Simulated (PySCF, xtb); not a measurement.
acetone (C3H6O), SMILES CC(C)=O.

GFN2-xTB run with xtb 6.7.1 at its own geometry gives an orbital gap of 4.10 eV and a dipole moment of 3.42 D.

The structure is a stationary point at B3LYP-D3(BJ)/def2-SVP.

Question: What does PBE/def2-TZVP in PySCF give? (The exact figures need the calculation; the answer reports its results.)

Answer: gap 4.06 eV (levels -5.63 and -1.57 eV), dipole 2.85 D.
